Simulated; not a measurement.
**How the equilibrium volume per atom of 1T (CdI2-type) ZrS2 moves with the method**

No measured value is used here.

Question: Put these levels in order of the equilibrium volume per atom that they give for 1T (CdI2-type) ZrS2, smallest first: HSE06, r²SCAN, r²SCAN+rVV10, r²SCAN-D4.

Answer: r²SCAN+rVV10 (22.84 Å³/atom), r²SCAN-D4 (23.20 Å³/atom), r²SCAN (23.99 Å³/atom), HSE06 (25.78 Å³/atom)

r²SCAN, HSE06: the cell comes from a level without a dispersion term, which matters for the spacing of layers, chains or molecules. Cutoffs and k meshes differ between the levels. The program's density-functional and Hartree–Fock values are scalar-relativistic unless marked +SOC, with PAW data made under PBE.
